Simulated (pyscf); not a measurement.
Exchange through a four-centre saddle: `[AsH2][GaH][AsH2]` + `[SiH4]` -> `[SiH3][AsH][GaH][AsH2]` + `[H][H]`

Gas phase, singlet surface, charge 0. Bonds broken: As1–H4, Si9–H10. Bonds formed: As1–Si9, H4–H10. Optimised with ωB97X-D3(BJ)/def2-SVP in PySCF.

Transition state (Å):

```xyz
13

As     0.8183    -0.4125    -0.9455
Ga     0.6749     0.3012     1.3951
As    -0.9505    -0.7859     2.7720
H     -0.8523    -0.6669    -0.7555
H      2.2352    -1.0206    -0.7787
H      1.9213     1.0924     1.9116
H     -1.2746     0.4756     3.5540
H     -2.0598    -0.5582     1.7604
Si    -0.2967     1.8350    -0.6947
H     -1.2947     0.3552    -0.7263
H     -1.4375     2.6371    -1.2361
H      0.9116     2.6601    -1.0074
H     -0.3523     1.9610     0.8434
```

One imaginary mode, 1629i cm⁻¹; descent along it reached the two sides named, in the forms told below.

| bond | change | reactant side (Å) | saddle | product side |
|---|---|---|---|---|
| As1–H4 | breaks | 1.518 | 1.700 | 3.1 |
| Si9–H10 | breaks | 1.484 | 1.785 | 4.3 |
| As1–Si9 | forms | 3.6 | 2.521 | 2.347 |
| H4–H10 | forms | 3.7 | 1.114 | 0.761 |

Electronic energies relative to the separated reactants (kcal/mol):

| level | barrier | reaction energy | reverse barrier |
|---|---|---|---|
| ωB97X-D3(BJ)/def2-TZVP | 54.5 | -9.7 | 64.1 |
| PBE/def2-TZVP | 49.0 | -4.5 | 53.4 |
| r²SCAN/def2-TZVP | 52.0 | -5.4 | 57.4 |
| B3LYP-D3(BJ)/def2-TZVP | 57.6 | -3.4 | 61.0 |
| PBE0-D3(BJ)/def2-TZVP | 51.0 | -6.1 | 57.1 |
| M06-2X/def2-TZVP | 59.4 | -5.6 | 65.1 |
| ωB97M-D3(BJ)/def2-TZVP | 60.5 | -3.1 | 63.5 |
| HF/def2-TZVP | 92.9 | +7.3 | 85.6 |

With ωB97M-D3(BJ)/def2-TZVP energies and thermal terms (ideal gas, 1 atm, RRHO with modes under 100 cm⁻¹ raised to 100, one conformer, R ln 2 for chiral ones without a mode under 150 cm⁻¹), in kcal/mol:

```csv
T (K),ΔH‡,ΔG‡,ΔH,ΔG
298,58.9,70.1,-3.9,-2.0
600,59.3,81.4,-2.6,-0.5
900,60.2,92.3,-1.7,+0.3
1200,61.1,102.9,-1.2,+0.9
```

On the reactant side the descent ends in a complex (not fully relaxed), 6.2 kcal/mol under the separated species and 60.7 kcal/mol under the saddle at ωB97X-D3(BJ)/def2-TZVP. At the saddle there is also a short Ga–Si contact. The separately optimised H₃Si–AsH–GaH–AsH₂ has a close Ga–Si contact too; its silicon has no lone pair to give, so this is no ordinary dative bond from Si to Ga. This is the saddle that the search found; another between the same sides may lie lower. Elements up to Kr have no core potential and no relativistic terms here.
